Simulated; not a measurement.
Job for the program: R-PBE0/def2-TZVPPD on H2S (SMILES S). Files ending in .json are basis or fitting sets from the Basis Set Exchange.

Input:
```yaml
crystal:
  periodic: [false, false, false]
  atoms:
    - {symbol: S, position_ang: [0.17902421, 0.15321057, -0.49990647]}
    - {symbol: H, position_ang: [0.31789063, -1.17979088, -0.42046149]}
    - {symbol: H, position_ang: [0.66804189, 0.33445388, 0.73996336]}
basis:
  gaussian:
    orbitals: def2-TZVPPD.json
hamiltonian:
  xc: {name: PBE0}
scf: {lower_state_search: off}
```

The log:

```
WARN dft: RAYON_NUM_THREADS=1 ignored (pool sized by the plan → 1); use --threads N
Functional definition: PBE0
these checks for a lower state are left out or cut short: stability, starts, cluster_reference, orbital_swaps, neighbouring_geometries, increment
integrals: 0.01 GiB planned
474 factors; their error is unknown
mean field: 0.17 GiB planned
mean field evaluation 1: about -10864.0649 eV, gradient 1.2e1 eV
mean field evaluation 2: about -10864.2114 eV, gradient 1.1e1 eV
mean field evaluation 4: about -10864.4864 eV, gradient 3.7e-1 eV
mean field evaluation 8: about -10864.5131 eV, gradient 2.5e-3 eV
mean field -10864.51314507 eV, -399.2634938498 hartree, gradient 3.9e-6 eV, S^2 0.000000; 0 other end points of the search recorded, 0 dependent functions left out
reference -10864.51318019 eV, -399.2634951406 hartree; 9, 9 occupied and 76, 76 virtual orbitals, 474 factors
Total energy: -10864.51318019 eV, -399.2634951406 hartree
Checks for a lower state left out: stability, starts, cluster_reference, orbital_swaps, neighbouring_geometries, increment
```

The calculation finished and met its thresholds.

Cost: around 0.5 core-seconds (rough).
